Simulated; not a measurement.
Input file:

```yaml
crystal:
  periodic: [false, false, false]
  atoms:
    - {symbol: Ti, position_ang: [0.000000, 0.000119, 0.510737]}
    - {symbol: C, position_ang: [0.000001, 0.001372, -1.551684]}
    - {symbol: H, position_ang: [-0.893080, -0.523764, -1.912121]}
    - {symbol: H, position_ang: [0.000017, 1.025571, -1.940604]}
    - {symbol: H, position_ang: [0.893066, -0.523791, -1.912120]}
basis:
  gaussian: {orbitals: 6-31G}
total_charge: 1
correlation: {active_space: {window: {electrons: 2, orbitals: 1}}}
```

```sh
$ dft run in.yaml --threads 1 --pin off --events-out ev --progress --plain --max-ram 2393MiB
```

What does the program do with this input?

Converged. The settings were drawn as a stress test.
```
627 factors; integrals over basis functions are off by at most 2.0e-4 eV
mean field evaluation 1: about -24137.8463 eV, gradient 5.9e1 eV
mean field evaluation 2: about -24137.8448 eV, gradient 5.9e1 eV
mean field evaluation 4: about -24151.1057 eV, gradient 1.4e1 eV
mean field evaluation 8: about -24152.9131 eV, gradient 4.1e-1 eV
mean field evaluation 16: about -24152.9153 eV, gradient 1.2e-2 eV
mean field evaluation 32: about -24153.3473 eV, gradient 9.9e0 eV
mean field evaluation 64: about -24153.5997 eV, gradient 5.5e-1 eV
mean field evaluation 96: about -24153.6314 eV, gradient 1.9e-1 eV
mean field evaluation 128: about -24153.5035 eV, gradient 2.3e0 eV
mean field evaluation 160: about -24152.9146 eV, gradient 2.5e-1 eV
mean field evaluation 192: about -24153.6312 eV, gradient 6.2e-2 eV
mean field evaluation 224: about -24152.9271 eV, gradient 1.4e0 eV
mean field evaluation 256: about -24153.6121 eV, gradient 4.6e-1 eV
mean field -24153.63120027 eV, -887.6295746906 hartree, gradient 2.6e-6 eV, S^2 0.000000; 19 other end points of the search recorded, 0 dependent functions left out
reference -24153.63120027 eV, -887.6295746906 hartree; 15, 15 occupied and 29, 29 virtual orbitals, 627 factors
state -24153.63120027 eV, -887.6295746906 hartree
Total energy: -24153.63120027 eV, -887.6295746906 hartree
```

Run time: the calculation behind this (5 atoms in its input) took 21 s on one thread of Arm Neoverse V2. The host was shared, so the time is rough. The program was a development build.
